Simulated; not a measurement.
A made-up structure of C2NS, doublet:

| atom | x (Å) | y (Å) | z (Å) |
| --- | --- | --- | --- |
| N1 | -3.3437 | 0.3957 | -0.7740 |
| C2 | 0.6135 | -0.1049 | 0.4231 |
| C3 | -0.5574 | 0.0575 | -0.2053 |
| S4 | -1.6536 | 0.3075 | -1.2569 |

It is relaxed with PBE-D4/def2-SVP and then PBE0-D4/def2-TZVP. Atoms count as bonded within 1.22 times the sum of their covalent radii (H–H: 0.88 Å). The end point is not checked to be a true minimum.

Q: Does its bonding change? (Judge from chemistry; the calculation decides.)

A: Computed: No: no bond forms or breaks.

Where it ends: The first stage lowers the energy by 0.69 eV in 6 steps. It ends as C₂NS ([C][C][S][N]):
```
4
angstrom
N -3.1533 0.3718 -0.7296
C 0.5185 -0.1031 0.4122
C -0.5842 0.0725 -0.1945
S -1.7222 0.3145 -1.3011
```

Labels in which every atom is bracketed show which atoms are joined, not bond orders.

For scale, one of the runs: PBE0-D4/def2-TZVP relaxation, 130 basis functions, launched by `dft run in.yaml --threads 2 --pin off --events-out ev --progress --plain --max-ram 4352MiB`. The run took about 29 s on 2 CPU threads of an Arm Neoverse V2 (shared host).
